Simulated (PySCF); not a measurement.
# AlH3O (SMILES [H][Al]([H])[OH]): levels of theory compared

Wanted: a comparison of 6 runs (B2PLYP/STO-3G, B3LYP/STO-3G, UMP2/STO-3G, CCSDT/STO-3G, CCSD(T)/STO-3G, UCCSD(T)/STO-3G) of AlH3O. The job is set up through a Python script.

The calculation is run with PySCF 2.14.0.

2 further runs of the same task are left out: 2 set aside as unsound or not needed.

## 1. Starting point

AlH3O has 5 atoms, charge 0, and is taken as a singlet. As SMILES, `[H][Al]([H])[OH]`. The Al1–H3 distance was set to 2.297 Å, away from the relaxed value. At this shape a bond of the SMILES string is far longer than usual.

Bond lengths: Al1–O4 1.636 Å, Al1–H2 1.532 Å, O4–H5 0.949 Å. Angles: Al1–O4–H5 179.6°, H2–Al1–O4 120.0°.

## 2. The energy at B2PLYP/STO-3G (run 1)

job.py reads:

```python
from pyscf import gto, dft, mp

system = gto.M(
    atom='''
Al     1.224866    -0.392751    -0.015114
H      4.110874    -0.456794    -0.226971
H     -0.908996     3.342944    -0.589236
O     -0.338354    -2.983849     0.619702
H     -1.243211    -4.490528     0.977124
''',
    max_memory=1860,
    basis='sto-3g',
    unit='bohr',
    verbose=3,
)

mf = dft.RKS(system, xc='0.53*HF + 0.47*B88, 0.73*LYP')
mf.conv_tol = 1e-10
mf.grids.level = 5
mf.kernel()
if not mf.converged:
    mf = mf.newton().run(mf.mo_coeff, mf.mo_occ)

pt = mp.MP2(mf, frozen=6).run()
e_tot = mf.e_tot + 0.27 * pt.e_corr
print('PT2 part  %.8f' % (0.27 * pt.e_corr))
print('Final energy', e_tot)
```

Run with:

```console
$ OMP_NUM_THREADS=1 python job.py
```

The program printed:

```text
converged SCF energy = -315.064032198309
E(RMP2) = -315.181734049224  E_corr = -0.117701850915723
E(SCS-RMP2) = -315.193140091785  E_corr = -0.129107893476056
PT2 part  -0.03177950
Final energy -315.09581169805585
```

It took 2.4 s on 1 thread of Arm Neoverse V1, shared host; peak memory 0.19 GiB.

## 3. The energy at B3LYP/STO-3G (run 2)

job.py reads:

```python
from pyscf import gto, dft

mol = gto.M(
    atom=[
    ('Al', (0.648171, -0.207835, -0.007998)),
    ('H', (2.175381, -0.241725, -0.120108)),
    ('H', (-0.481020, 1.769010, -0.311810)),
    ('O', (-0.179049, -1.578985, 0.327932)),
    ('H', (-0.657879, -2.376285, 0.517072)),
],
    verbose=3,
    basis='sto-3g',
    charge=0,
    max_memory=1860,
)

mf = dft.RKS(mol)
mf.xc = 'b3lyp'
mf.conv_tol = 1e-10
mf.grids.level = 5
mf.kernel()
if not mf.converged:
    mf = mf.newton().run(mf.mo_coeff, mf.mo_occ)

e_final = mf.e_tot
print('Final energy', e_final)
```

Run with:

```console
$ OMP_NUM_THREADS=1 python job.py
```

The program printed:

```text
converged SCF energy = -315.349623327396
Final energy -315.34962332739565
```

Run time: 2.8 s. Hardware: 1 thread of Arm Neoverse V1, shared host; peak memory 0.19 GiB.

Runs 3 to 5 aren't shown in full; the table further down has their settings and results.

## 4. The energy at UCCSD(T)/STO-3G (run 6)

run.py reads:

```python
from pyscf import gto, cc

molecule = gto.M(
    atom='''
Al   0.648171  -0.207835  -0.007998
H    2.175381  -0.241725  -0.120108
H   -0.481020   1.769010  -0.311810
O   -0.179049  -1.578985   0.327932
H   -0.657879  -2.376285   0.517072
''',
    verbose=4,
    charge=0,
    basis='sto-3g',
    max_memory=1860,
)

mf = molecule.UHF()
mf.conv_tol = 1e-10
mf.kernel()
if not mf.converged:
    mf = mf.newton().run(mf.mo_coeff, mf.mo_occ)
for _ in range(3):
    mo, _, stable, _ = mf.stability(return_status=True)
    if stable:
        break
    mf.kernel(mf.make_rdm1(mo, mf.mo_occ))

mycc = cc.CCSD(mf, frozen=6)
mycc.kernel()
e_t = mycc.ccsd_t()
e_tot = mycc.e_tot + e_t
print('Final energy', e_tot)
```

Run with:

```console
$ OMP_NUM_THREADS=1 python run.py
```

The program printed:

```text
PySCF version 2.14.0

[... 93 lines left out ...]
converged SCF energy = -314.438349064875  <S^2> = 1.0125234e-11  2S+1 = 1
[... 68 lines left out ...]
converged SCF energy = -314.451951117562  <S^2> = 0.49629241  2S+1 = 1.7277643
[... 14 lines left out ...]
Init t2, MP2 energy = -0.0583285692310648
[... 19 lines left out ...]
UCCSD converged
[... 2 lines left out ...]
Final energy -314.55756458513025
```

It took 1.1 s on 1 thread of Arm Neoverse V1, shared host; peak memory 0.12 GiB.

## 5. The series

```
run            level  frozen core orbitals  integration grid  energy (Eh)  dipole moment (D) of the reference  HOMO energy (eV)  LUMO energy (eV)  wall time
  1    B2PLYP/STO-3G                     6                 5  -315.095812                                2.17             -3.94              5.01      2.4 s
  2     B3LYP/STO-3G                     –                 5  -315.349623                                2.37             -2.67              3.41      2.8 s
  3      UMP2/STO-3G                     6                 –  -314.510280                                0.85             -4.81              8.18     0.89 s
  4     CCSDT/STO-3G                     6                 –  -314.558529                                2.03             -5.64              7.42      1.3 s
  5   CCSD(T)/STO-3G                     6                 –  -314.557965                                2.03             -5.64              7.42      1.1 s
  6  UCCSD(T)/STO-3G                     6                 –  -314.557565                                0.85             -4.81              8.18      1.1 s
```

## 6. Outcome

| quantity | value |
| --- | --- |
| run 6: total energy | -314.55756 Eh |
| run 6: dipole moment (Hartree–Fock density) | 0.85 D |
| run 6: HOMO energy (Hartree–Fock orbitals) | -4.81 eV |
| run 6: LUMO energy (Hartree–Fock orbitals) | 8.18 eV |
| run 6: HOMO–LUMO gap (Hartree–Fock orbitals) | 12.99 eV |
| run 6: correlation energy (6 core orbitals frozen) | -105.6 mEh |
| run 6: (T) correction | -4.52 mEh |
| run 6: ⟨S²⟩ of the reference determinant | 0.496 |
| run 6: T1 diagnostic | 0.077 |

In words: Totals of different functionals can't be ranked against each other. In runs 1, 2, 3, 4, 5, 6 the basis is minimal, so the values are rough. Spin contamination of the reference: run 3 ⟨S²⟩ = 0.50, run 6 ⟨S²⟩ = 0.50. All runs together took 9.6 s, the longest 2.8 s.
